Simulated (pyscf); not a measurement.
A first-order saddle from PySCF, ωB97X-D3(BJ)/def2-SVP:

```
O
H 1 0.9707
Al 1 1.8324 2 149.32
Si 1 1.9481 2 124.34 3 -157.92
H 4 1.4867 1 103.70 2 -96.49
H 4 1.4984 5 108.60 1 156.58
H 4 1.5018 5 109.13 6 110.63
Cl 3 2.1193 1 112.17 2 11.80
```
Charge 0, spin multiplicity 1.

Surface: singlet, charge 0. Lowest wavenumbers (cm⁻¹): 280i, 63, 135, 230, 343.

Name the species on either side of this saddle.

Al–Cl (SMILES [Al][Cl]) [singlet] + HO–SiH₃ (SMILES O[SiH3]) ⇌ HO–Al(SiH₃)–Cl (SMILES [OH][Al]([SiH3])[Cl]), an insertion read from left to right: O–Si broken and Al–O, Al–Si formed. At CCSD(T)/def2-TZVPP + ΔMP2(QZVPP) it lies +43.9 kJ/mol from the left side and +165.6 kJ/mol from the right (each side as separated species at their lowest structures found; that of HO–Al(SiH₃)–Cl keeps one small imaginary mode, 26i cm⁻¹, so it is not a strict minimum). On the reactant side the descent ends in an adduct with a Al–O contact, 42.4 kJ/mol under the separated species and 72.1 kJ/mol under the saddle at ωB97X-D3(BJ)/def2-TZVP. What is counted as formed (Al–O) is already present as a longer contact in the reactant adduct; forming that adduct is a step of its own. At ωB97X-D3(BJ)/def2-TZVP the barrier from the zero used here is 29.7 kJ/mol. HO–Al(SiH₃)–Cl lies 103.2 kJ/mol over its isomer H₃Si–O–AlH–Cl (electronic energy, ωB97M-D3(BJ)/def2-TZVP). This is the saddle that the search found; another between the same sides may lie lower. The CCSD(T) − MP2 part came from the unnamed code, without density fitting, on the same reference.
